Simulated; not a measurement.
Input (B3LYP-D3(BJ)/def2-TZVP):

Input:
```yaml
crystal:
  periodic: [false, false, false]
  atoms:
    - {symbol: C, position_ang: [-0.48945355, 0.50990775, 0.01390170]}
    - {symbol: O, position_ang: [-0.39205802, -0.98116374, -0.00816908]}
    - {symbol: H, position_ang: [0.53800229, -1.25474321, -0.01153121]}
    - {symbol: H, position_ang: [0.15728041, 0.83840626, 0.90836172]}
    - {symbol: H, position_ang: [0.15355778, 0.86452480, -0.87399515]}
basis:
  gaussian:
    orbitals: def2-TZVP
hamiltonian:
  xc: b3lyp
  dispersion: d3bj
total_charge: -1
relax: {f_tol: 0.002, max_steps: 150}
```

End of the output:

```
relax step   6: F+E_penalty+E_count = -3131.79803484 eV  Δ(F+E_penalty+E_count) = -3.196e-5 eV  max|allowed force component| = 1.868e-3 eV/Å  Δτ_max = 0.0021 Å  (31 SCF iters, accepted)
integrals: 0.01 GiB planned
463 factors; their error is unknown
mean field: 0.16 GiB planned
mean field evaluation 64: about -3131.7301 eV, gradient 3.2e-1 eV
mean field -3131.73026214 eV, -115.0889643706 hartree, gradient 2.1e-5 eV, S^2 0.000000; 1 other end points of the search recorded, 0 dependent functions left out
the calculation of the forces begins
reference -3131.73044596 eV, -115.0889711258 hartree; 9, 9 occupied and 71, 71 virtual orbitals, 463 factors
Total energy: -3131.79821866 eV, -115.0914617266 hartree
Atom 0 at    -0.467738     0.519907     0.013805 Å, force     0.000326    -0.000441    -0.000002 eV/Å
Atom 1 at    -0.392834    -0.989047    -0.007456 Å, force     0.001488    -0.000626    -0.000018 eV/Å
Atom 2 at     0.536859    -1.259918    -0.012756 Å, force    -0.001868     0.001253     0.000020 eV/Å
Atom 3 at     0.146924     0.840734     0.892760 Å, force     0.000027    -0.000088     0.000137 eV/Å
Atom 4 at     0.144118     0.865256    -0.857785 Å, force     0.000027    -0.000098    -0.000137 eV/Å
Dipole moment:     0.670859    -0.514395    -0.008288 e Å
```
